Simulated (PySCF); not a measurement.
An unknown shows these calculated signals:

1H NMR (400 MHz, computed): δ 1.68 (qdd, J = 5.7, 4.6, 2.5 Hz, 1H), 1.44 (d, J = 4.6 Hz, 1H), 1.25 (d, J = 2.5 Hz, 1H), 1.23 (d, J = 5.7 Hz, 3H), -0.68 (br s, 1H).

13C{1H} NMR (computed): δ 26.3 (CH), 25.7 (CH2), 22.9 (CH3).

Calculated, not measured (PySCF 2.14): J: B3LYP/pcJ-1 (spin–dipole term only in couplings to heteroatoms), GIAO PBE0/pcSseg-1 shieldings, geometry from GFN2-xTB. A single conformation, one averaged value for each set of equivalent atoms, non-relativistic, isolated molecule.

References, each an isolated molecule treated in the same way: 1H (σref 31.72), 13C (σref 186.93) against TMS.

Question: Which of these does the molecule contain: a three-membered ring, a carboxylic acid, a Si–H bond, an NH or NH2 group, a vinyl group CH=CH2?

Answer: 
- A three-membered ring: yes.
- A carboxylic acid: no.
- A Si–H bond: no.
- An NH or NH2 group: yes (δH -0.68 (br s)).
- A vinyl group CH=CH2: no.

The data belong to 2-methylaziridine, C3H7N; they needn't prove each group on their own.

Carbon signals by region: 3 below 50 ppm.

OH/NH shifts are gas-phase values; hydrogen bonding in solution moves them, usually downfield. Splittings below 1 Hz are ignored in the labels, and close J values are merged. Unscaled 3J(H,H) at this level run about 10 % above measured values. Shifts are as computed. Against solution values, carbons near 30 ppm lie about +3 ppm off and those near 130 ppm about +5 ppm. Of 1211 compounds with measured shifts, 218 miss one by over three times the rms of a fit or turn the order of signals round; such compounds aren't used in these exercises. Couplings to exchangeable protons are dropped.

Wall time of the runs with 11 atoms in the input: PBE0/pcSseg-1 NMR shielding, 5.8 s; B3LYP/pcJ-1 indirect spin-spin coupling, 9.5 s. They ran on one thread (processor not recorded). The times give a sense of scale, and aren't a controlled comparison.
